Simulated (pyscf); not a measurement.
## Hydrogen abstraction: H₃C–CH(F)–F (SMILES CC(F)F) + Cl• (SMILES [Cl]) -> H₃C–C•(F)–F (SMILES C[C](F)F) + HCl (SMILES Cl)

Gas phase, doublet surface, charge 0. Bonds broken: C2–H8. Bonds formed: H8–Cl9. Structures and frequencies: ωB97X-D3(BJ)/def2-SVP in PySCF.

Transition state (Å):

```xyz
9

C     -0.6928    -0.7163     0.5375
C      0.0088     0.5209     0.0702
F      1.3356     0.4289     0.0507
F     -0.4255     0.9954    -1.0947
H     -0.4624    -1.5451    -0.1514
H     -0.3516    -0.9695     1.5498
H     -1.7760    -0.5380     0.5533
H     -0.2787     1.4654     0.9847
Cl    -0.6530     2.3100     2.1517
```

One imaginary mode, 875i cm⁻¹; descent along it reached the two sides named.

| bond | change | reactant side (Å) | saddle | product side |
|---|---|---|---|---|
| C2–H8 | breaks | 1.111 | 1.346 | 2.137 |
| H8–Cl9 | forms | 2.479 | 1.488 | 1.297 |

Electronic energies relative to the separated reactants (kJ/mol):

| level | barrier | reaction energy | reverse barrier |
|---|---|---|---|
| ωB97X-D3(BJ)/def2-TZVP | 2.3 | +1.1 | 1.2 |
| PBE/def2-TZVP | -40.5 | -18.8 | -21.7 |
| r²SCAN/def2-TZVP | -32.1 | -18.1 | -14.0 |
| B3LYP-D3(BJ)/def2-TZVP | -10.2 | +0.1 | -10.3 |
| PBE0-D3(BJ)/def2-TZVP | -18.1 | -8.0 | -10.1 |
| M06-2X/def2-TZVP | 7.9 | +4.4 | 3.5 |
| ωB97M-D3(BJ)/def2-TZVP | 6.8 | +3.3 | 3.5 |
| HF/def2-TZVP | 92.7 | +28.1 | 64.7 |

With ωB97M-D3(BJ)/def2-TZVP energies and thermal terms (ideal gas, 1 atm, RRHO with modes under 100 cm⁻¹ raised to 100, one conformer, R ln 2 for chiral ones without a mode under 150 cm⁻¹), in kJ/mol:

```tsv
T (K)	ΔH‡	ΔG‡	ΔH	ΔG
298	-12.8	16.5	-11.3	-21.8
600	-11.2	45.6	-10.0	-33.1
900	-9.8	73.7	-10.3	-44.7
1200	-8.9	101.4	-11.5	-56.0
```

At PBE, r²SCAN, B3LYP-D3(BJ), PBE0-D3(BJ) this geometry lies under the reactants; that is no barrier but a single point on another level's saddle; such a level's own saddle, if it has one, was not sought. At all four this geometry also lies under the separated products, so these single points show no barrier above the separated species in either direction. One saddle was located; it need not be the lowest between these sides. The angle at the transferred H is 170°. Left out: orbital degeneracy and the spin-orbit lowering of Cl.
